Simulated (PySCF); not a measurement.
Molecule: `CC(C)(F)CCl`, C4H8ClF.

Bonds (- single, = double, # triple, : aromatic): C1-C2, C2-C3, C2-F4, C2-C5, C5-Cl6. C1 carries H7, H8, H9; C3 carries H10, H11, H12; C5 carries H13, H14.

Frames of a GFN2-xTB Langevin trajectory at 300 K; GIAO PBE0/pcSseg-1 shieldings in PySCF, gas phase, non-relativistic; equivalent atoms averaged within each frame.

Referencing at the same level of theory: $^{13}$C (186.93 ppm) and $^{1}$H (31.72 ppm) against TMS; CFCl3 for $^{19}$F (170.95 ppm); $^{35}$Cl (949.78 ppm) against HCl. The references are static minima.

Problem. How do the shifts (ppm) fluctuate along the trajectory?

Solution. 
```
         time (fs)     C2    C5  C1/C3      F4  Cl6  H13/H14  H7/H8/H9/H10/H11/H12
               250   92.4  59.1   27.3  -179.7   97     4.31                  1.52
               425  104.1  57.3   26.4  -154.3   99     4.10                  1.74
               625   96.4  59.4   25.2  -162.1   88     4.76                  1.56
               800   91.1  46.9   27.0  -157.7   35     3.43                  1.55
              1000  108.7  63.3   35.0  -126.9   78     4.34                  2.38
    mean of frames   98.5  57.2   28.2  -156.1   79     4.19                  1.75
standard deviation    7.6   6.2    3.9    19.0   26     0.48                  0.37
```

5 frames give an uncertainty of the mean of about the standard deviation over 2.2 at best, since frames this close in time may not be independent; classical motion lacks zero-point vibration, and the reference would need the same averaging.

Timing: 5 timed runs behind this (PBE0/pcSseg-1 NMR shielding; inputs of 14 atoms) took 29 to 47 s of wall time each (median 35 s), on one thread of Intel Xeon at 2.5 GHz. The hosts were shared with other jobs, which can slow a run.
